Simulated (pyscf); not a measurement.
Routes from `[F][Si][F]` [singlet] + `[NH3]`

Candidate steps break at most two bonds and form at most two. Each was searched with GFN2-xTB (tblite) first. Structures and frequencies: ωB97X-D3(BJ)/def2-SVP in PySCF. Energies: ωB97M-D3(BJ)/def2-TZVP, eV, from the separated reactants, singlet surface; ΔG‡ with ideal gas, 1 atm, RRHO with modes under 100 cm⁻¹ raised to 100, one conformer, R ln 2 for chiral ones without a mode under 150 cm⁻¹.

```csv
products,type,ΔE‡,ΔE,ΔG‡ 298 K,ΔG‡ 900 K,ν‡ (cm⁻¹)
H₂N–SiH(F)–F,insertion,1.22,-2.13,1.57,2.44,1603i
HN=Si(F)–F + H₂,concerted two-bond exchange,3.30,+0.90,3.49,4.30,1329i
```

Row 1: On the reactant side the descent ends in an adduct with a N–Si contact, 0.86 eV under the separated species and 1.95 eV under the saddle at ωB97X-D3(BJ)/def2-TZVP. Row 2: On the reactant side the descent ends in an adduct with a N–Si contact, 0.86 eV under the separated species and 4.15 eV under the saddle at ωB97X-D3(BJ)/def2-TZVP. 

Candidates for which no direct saddle was found, with how the search ended (this doesn't prove that none exists):
- HF + H₂N–Si:–F: search ended without exactly one imaginary mode

Plain bond fissions and candidates not yet searched are not listed, and one of them may be faster. Each barrier is that of the saddle found; lower ones may exist. A restricted solution here is unstable towards spin polarisation, so biradical character is likely and single-reference numbers are less safe.
